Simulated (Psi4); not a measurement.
CH6Si, triplet, at the geometry of the source list (a higher spin typed on purpose: for a closed-shell molecule this is an excited state), with bond 6-2 at 3.0 times its length; HF/6-31G (Psi4).

Here is a job for Psi4.
```
memory 2 GB

molecule mol {
0 3
Si   -0.906000    0.103500   -0.020300
C     0.976300   -0.111500    0.021900
H    -1.479500   -0.798500   -1.021500
H    -1.232900    1.488000   -0.368400
H    -1.464500   -0.212300    1.296200
H     1.803400   -3.170000    0.790200
H     1.432800    0.545900    0.757000
H     1.421800    0.115900   -0.942800
}

set {
  basis 6-31g
  reference uhf
  stability_analysis check
  scf_type pk
}

energy('scf')
print_variables()
```

Output, abridged:

```
   => Loading Basis Set <=

    Name: 6-31G
    Role: ORBITAL
    Keyword: BASIS

         ---------------------------------------------------------
                                   SCF
               by Justin Turney, Rob Parrish, Andy Simmonett
                          and Daniel G. A. Smith
                              UHF Reference
         ---------------------------------------------------------

  ==> Geometry <==

    Molecular point group: c1
    Full point group: C1

    Geometry (in Angstrom), charge = 0, multiplicity = 3:

       Center              X                  Y                   Z               Mass
    ------------   -----------------  -----------------  -----------------  -----------------
         SI          -0.620351946163     0.114131019786    -0.024853389462    27.976926534650
         C            1.261948053837    -0.100868980214     0.017346610538    12.000000000000
         H           -1.193851946163    -0.787868980214    -1.026053389462     1.007825032230
         H           -0.947251946163     1.498631019786    -0.372953389462     1.007825032230
         H           -1.178851946163    -0.201668980214     1.291646610538     1.007825032230
         H            2.089048053837    -3.159368980214     0.785646610538     1.007825032230
         H            1.718448053837     0.556531019786     0.752446610538     1.007825032230
         H            1.707448053837     0.126531019786    -0.947353389462     1.007825032230

  Running in c1 symmetry.

  Rotational constants: A =      1.05091  B =      0.32974  C =      0.28912 [cm^-1]
  Rotational constants: A =  31505.54178  B =   9885.29938  C =   8667.62064 [MHz]
  Nuclear repulsion =   59.102222293162214

  Charge       = 0
  Multiplicity = 3
  Electrons    = 26
  Nalpha       = 14
  Nbeta        = 12

  ==> Algorithm <==

  SCF Algorithm Type is PK.
  DIIS enabled.
  MOM disabled.
  Fractional occupation disabled.
  Guess Type is SAD.
  Energy threshold   = 1.00e-06
  Density threshold  = 1.00e-06
  Integral threshold = 1.00e-12

  ==> Primary Basis <==

  Basis Set: 6-31G
    Blend: 6-31G
    Number of shells: 24
    Number of basis functions: 34
    Number of Cartesian functions: 34
    Spherical Harmonics?: false
    Max angular momentum: 1

  ==> Integral Setup <==

  Using in-core PK algorithm.
   Calculation information:
      Number of atoms:                   8
      Number of AO shells:              24
      Number of primitives:             64
[...]
  Energy and wave function converged.

    Wavefunction stable under totally symmetric rotations.
    Lowest totally symmetric eigenvalue: 0.183126
    Lowest UHF->UHF stability eigenvalues:
       A 0.183126

    Stability analysis over.

  ==> Post-Iterations <==

   @Spin Contamination Metric:   1.106533341E-02
   @S^2 Expected:                2.000000000E+00
   @S^2 Observed:                2.011065333E+00
   @S   Expected:                1.000000000E+00
   @S   Observed:                1.000000000E+00

    Orbital Energies [Eh]
    ---------------------

    Alpha Occupied:

[...]
    Alpha Virtual:

[...]
    Beta Occupied:

[...]
    Beta Virtual:

[...]
      34A      1.300310

    Final Occupation by Irrep:
              A
    DOCC [    12 ]
    SOCC [     2 ]
    NA   [    14 ]
    NB   [    12 ]

  @UHF Final Energy:  -330.06279198801792

   => Energetics <=

    Nuclear Repulsion Energy =             59.1022222931622139
    One-Electron Energy =                -572.3817100745317248
    Two-Electron Energy =                 183.2166957933515903
    Total Energy =                       -330.0627919880179206

  UHF NO Occupations:
  HONO-2 :   12  A 1.9979765
  HONO-1 :   13  A 1.0000000
  HONO-0 :   14  A 1.0000000
  LUNO+0 :   15  A 0.0020235
  LUNO+1 :   16  A 0.0015572
  LUNO+2 :   17  A 0.0015053
  LUNO+3 :   18  A 0.0004323

Computation Completed

Properties will be evaluated at   0.000000,   0.000000,   0.000000 [a0]

Properties computed using the SCF density matrix

 Multipole Moments:

 ------------------------------------------------------------------------------------
     Multipole            Electronic (a.u.)      Nuclear  (a.u.)        Total (a.u.)
 ------------------------------------------------------------------------------------

 L = 1.  Multiply by 2.5417464519 to convert [e a0] to [Debye]
 Dipole X            :         -1.9531845            2.0442101            0.0910256
 Dipole Y            :          2.1110052           -1.8417148            0.2692904
 Dipole Z            :         -0.5212826            0.4526118           -0.0686708
 Magnitude           :                                                    0.2924357

 ------------------------------------------------------------------------------------

  Variable Map:
  ----------------------------------------------------------------------------
[...]
  Array Variable Map:
  ----------------------------------------------------------------------------
[...]
[...]
```
